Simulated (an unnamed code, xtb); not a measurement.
Stretching the C1–H2 bond in CH3 (SMILES [CH3]) (multiplicity 2 held, fragments rigid). Energies count from the point at 1.079 Å.
Geometry at that point (charge 0, multiplicity 2):
```xyz
4

C      0.0000     0.0000     0.0000
H      1.0691    -0.1456    -0.0023
H     -0.6606    -0.8531     0.0045
H     -0.4085     0.9987    -0.0022
```

Restricted levels (R-, RO-) in cc, def2 and unpolarised 6-31G sets keep to the state of the molecule at rest. Unrestricted levels (U-) break spin symmetry where that is lower. Curves can end on different states.

Correlated levels freeze the cores.

Run with the unnamed code with Gaussian orbitals; xtb for the GFN methods. Each number belongs to the level named beside it. The GFN methods have no spin term and hold the electronic entropy of 300 K.

Problem. One of these levels gives 598.2 kJ/mol for the energy at R = 3.453 Å. Which one is it?
A) GFN2-xTB
B) RO-SCS-MP2/6-31G
C) U-MP2/6-31G

Solution. B, RO-SCS-MP2/6-31G. The others give 537.1 (GFN2-xTB), 424.5 (U-MP2/6-31G)

Doubts at one or more of the structures used: a spin-contaminated determinant (U-MP2/6-31G); a restricted determinant that unrestricted orbitals would lower (RO-SCS-MP2/6-31G).
